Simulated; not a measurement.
**Redistribution: C2H7N + SiH3(CN) → C2H8Si + CH2N2**

Species: C2H7N (ethanamine) `CCN`, singlet; SiH3(CN) (silyl cyanide), singlet; C2H8Si `CC[SiH3]`, singlet; CH2N2 (cyanamide) `N#CN`, singlet. The partners trade NH2 for SiH3; both sit on C, so the bond types are kept.

Shapes, held fixed at every level: PBE0-D4/def2-TZVP. Flexible molecules stand in one conformer, not always the lowest. Programs: an electronic-structure code. The zero-point and thermal change to 298 K, harmonic and unscaled (PBE0-D4/def2-TZVP), is -3.4 kJ/mol.

```tsv
level	kind	ΔH(298 K) (kJ/mol)	less CCSD(T)/CBS estimate	core time (sum over the molecules)
HF/def2-TZVPP	Hartree–Fock	+19.8	+0.2	–
SPW92/def2-TZVPP	LDA	-12.8	-32.4	7.6 s
PBE-D4/def2-TZVPP	GGA	-2.8	-22.4	14 s
PBE0-D4/def2-TZVPP	global hybrid	-1.5	-21.1	13 s
wB97M-V/def2-TZVPP	range-separated hybrid	+10.2	-9.4	53 s
wB97X-V/def2-TZVPP	range-separated hybrid	+9.4	-10.2	39 s
MP2/def2-SVP	perturbation theory	+11.7	-7.9	–
CCSD(T)/CBS estimate	coupled cluster or CI	+19.6	0.0	10 min
```

The highest level, CCSD(T)/CBS estimate, gives ΔH(298 K) = +19.6 kJ/mol; the levels span -12.8 to +19.8. They disagree on the sign: 5 of 8 are positive. The column of differences is taken from that level and isn't an error. No measured value is set beside it here. The CBS estimate extrapolates MP2 from def2-TZVPP and def2-QZVPP and adds CCSD(T) − MP2 in the triple-zeta set, cores frozen. Core time is wall time times threads, on shared x86 and Arm servers, and rough.

Time and hardware: 32 of the runs behind this (inputs of 5 to 11 atoms) needed 0.35 s to 1.7 min of wall time each (median 2.5 s), on 2 to 4 threads of Arm Neoverse N1 or Arm Neoverse V2 (where recorded). Of these: CCSD(T)/def2-SVP single point (4 runs), 0.4 to 2.7 s each; PBE0-D4/def2-TZVP vibrational analysis (4 runs), 12 s to 1.7 min each. This isn't a like-for-like benchmark. Some hosts were shared, and the program was a development build.
